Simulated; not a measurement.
# Abstraction of H: SiH3(SH) + C3H5F2 → SiH2(SH) + C3H6F2

Species: SiH3(SH) (sulfanylsilane), singlet; C3H5F2 `C[C](F)CF`, doublet; SiH2(SH), doublet; C3H6F2 `CC(F)CF`, singlet. A radical takes H: the energy is the difference in strength between the Si–H bond broken and the C–H bond made.

Shapes, held fixed at every level: PBE0-D4/def2-TZVP. Flexible molecules stand in one conformer, not always the lowest. Programs: an electronic-structure code. The zero-point and thermal change to 298 K, harmonic and unscaled (PBE0-D4/def2-TZVP), is +10.2 kJ/mol.

Problem. Estimate ΔH(298 K) of this reaction.

Solution. The highest level, CCSD(T)/CBS estimate, gives ΔH(298 K) = -32.7 kJ/mol; the levels span -41.6 to -23.0. The column of differences is taken from that level and isn't an error. No measured value is set beside it here. Open shells run unrestricted unless RO is named. The CBS estimate extrapolates MP2 from def2-TZVPP and def2-QZVPP and adds CCSD(T) − MP2 in the triple-zeta set, cores frozen. Core time is wall time times threads, on shared x86 and Arm servers, and rough.

```tsv
level	kind	ΔH(298 K) (kJ/mol)	less CCSD(T)/CBS estimate	core time (sum over the molecules)
SPW92/def2-TZVPP	LDA	-37.8	-5.1	14 s
r2SCAN-D4/def2-TZVPP	meta-GGA	-23.1	+9.6	42 s
B3LYP-D4/def2-TZVPP	global hybrid	-23.8	+8.9	40 s
wB97X-V/def2-TZVPP	range-separated hybrid	-23.0	+9.7	68 s
B2PLYP/def2-TZVPP	double hybrid	-27.2	+5.5	44 s
MP2/def2-TZVPP	perturbation theory	-41.6	-8.9	–
CCSD/def2-SVP	coupled cluster or CI	-33.8	-1.1	–
CCSD(T)/CBS estimate	coupled cluster or CI	-32.7	0.0	48 min
```

Cost: 32 of the runs behind this (inputs of 5 to 11 atoms) took 0.45 s to 9.5 min of wall time each (median 3.5 s), on 2 to 4 threads (processor not recorded). Among them: CCSD(T)/def2-SVP single point (4 runs), 0.45 to 15 s each; r2SCAN-D4/def2-TZVPP single point (4 runs), 2.2 to 4.9 s each; wB97X-V/def2-TZVPP single point (4 runs), 3.2 to 8.5 s each; PBE0-D4/def2-TZVP vibrational analysis (4 runs), 19 s to 2.3 min each. This isn't a like-for-like benchmark. The program was a development build.
